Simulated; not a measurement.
# C4H5ClO: comparison of dispersion corrections in Python

A script is to give a comparison of dispersion corrections; the system is C4H5ClO.

Program: the Python package of the program. The levels of theory stand in the script. These are calculated values, not measurements.

## Step 1: Starting point

Bond lengths: C1–C2 1.202 Å, C2–C3 1.474 Å, C3–Cl4 1.785 Å, C3–C5 1.533 Å, C5–O6 1.431 Å, C1–H7 1.066 Å, C3–H8 1.095 Å, C5–H9 1.096 Å, C5–H10 1.095 Å, O6–H11 0.974 Å. Angles (14 of 15 angles, heavy atoms first): C1–C2–C3 179.8°, C2–C3–Cl4 107.6°, C2–C3–C5 111.5°, Cl4–C3–C5 110.1°, C3–C5–O6 111.8°, C2–C1–H7 179.3°, C2–C3–H8 109.7°, Cl4–C3–H8 107.8°, C5–C3–H8 110.1°, C3–C5–H9 112.2°, C3–C5–H10 110.3°, O6–C5–H9 108.1°, O6–C5–H10 106.5°, C5–O6–H11 107.3°.

No structure file is read: the coordinates are typed or built in the script.

## Step 2: Script

The input, disp_c4h5clo.py:

```python
# -*- coding: utf-8 -*-
"""Size of D3 and D4 in C4H5ClO."""

import dft as az

GEOMETRY = """
C     2.05020    0.44390   -1.03340
C     1.21480    0.19760   -0.20560
C     0.19050   -0.09850    0.81200
Cl    0.74510   -1.52100    1.73680
C    -1.17230   -0.38600    0.17080
O    -1.75540    0.79530   -0.38910
H     2.80040    0.65670   -1.76060
H     0.10940    0.74230    1.50880
H    -1.10560   -1.14120   -0.62090
H    -1.87700   -0.75270    0.92480
H    -1.20030    1.06360   -1.14360
"""

system = az.Crystal.molecule()
for line in GEOMETRY.strip().splitlines():
    symbol, *xyz = line.split()
    system = system.atom(symbol, [float(v) for v in xyz])

job = system.calculation().basis(gaussian="def2-SVP")
for name in ["pbe0", "r2scan"]:
    for correction in ("d3bj", "d4"):
        r = job.functional(name, dispersion=correction).run(threads=1, backend="cpu").report
        print(f"{name:8s} {correction:5s} total {r['free_energy_ev']:.5f} eV, of which dispersion {1000 * r['dispersion']['energy']['ev']:.2f} meV")
```

## Step 3: The input behind the calls

The package turns the script's settings into the engine's input (first run):

```yaml
crystal:
  periodic: [false, false, false]
  atoms:
    - { symbol: C, position_ang: [2.0502, 0.4439, -1.0334] }
    - { symbol: C, position_ang: [1.2148, 0.1976, -0.2056] }
    - { symbol: C, position_ang: [0.1905, -0.0985, 0.812] }
    - { symbol: Cl, position_ang: [0.7451, -1.521, 1.7368] }
    - { symbol: C, position_ang: [-1.1723, -0.386, 0.1708] }
    - { symbol: O, position_ang: [-1.7554, 0.7953, -0.3891] }
    - { symbol: H, position_ang: [2.8004, 0.6567, -1.7606] }
    - { symbol: H, position_ang: [0.1094, 0.7423, 1.5088] }
    - { symbol: H, position_ang: [-1.1056, -1.1412, -0.6209] }
    - { symbol: H, position_ang: [-1.877, -0.7527, 0.9248] }
    - { symbol: H, position_ang: [-1.2003, 1.0636, -1.1436] }
basis:
  gaussian:
    orbitals: def2-SVP
hamiltonian:
  xc: pbe0
  dispersion: d3bj
```

## Step 4: Running it

On the command line:

```sh
python disp_c4h5clo.py
```

Standard output:

```text
pbe0     d3bj  total -18777.02897 eV, of which dispersion -222.35 meV
pbe0     d4    total -18777.01453 eV, of which dispersion -207.91 meV
DeckWarning: the engine holds no damping parameters fitted to this dispersion correction and functional, so the run takes those fitted to r2scan beside the three-body term, which d3bj leaves out (hamiltonian.dispersion, under Limitations)
r2scan   d3bj  total -18783.77825 eV, of which dispersion -73.13 meV
r2scan   d4    total -18783.76812 eV, of which dispersion -63.00 meV
```

(Warnings from the package without file and line.)

Run time: 22 s. Hardware: 1 thread of Arm Neoverse V1, shared host; peak memory 0.28 GiB.

## Step 5: What changed from run to run

The engine's inputs for the other runs:

Run 2, against run 1:

```diff
@@ -20 +20 @@
-  dispersion: d3bj
+  dispersion: d4
```

Run 3, against run 1:

```diff
@@ -19 +19 @@
-  xc: pbe0
+  xc: r2scan
```

Run 4, against run 1:

```diff
@@ -19,2 +19,2 @@
-  xc: pbe0
-  dispersion: d3bj
+  xc: r2scan
+  dispersion: d4
```

## Step 6: The engine's runs

The 4 runs, in the order started:

```csv
run,functional,dispersion,energy (eV),SCF cycles,CPU time (s)
1,pbe0,d3bj,-18777.0290,16,3.6
2,pbe0,d4,-18777.0145,16,3.6
3,r2scan,d3bj,-18783.7782,19,7.3
4,r2scan,d4,-18783.7681,19,7.3
```

Totals under unlike functionals or potentials can't be compared directly.

## Step 7: What came out

| quantity | value |
| --- | --- |
| dispersion energy | -222.35 to -63 meV |
| runs compared | 4 |

**Reading.** The dispersion term depends on the functional it is damped for, so it isn't a property of the molecule alone. All 4 runs converged (16 to 19 cycles). Notes:
- The geometry is a force-field or estimated start, not a minimum of this method, and the basis set is short of its limit. D4 holds the three-body term, and d3bj doesn't.
- A dispersion term here runs with damping parameters fitted for another variant or functional.
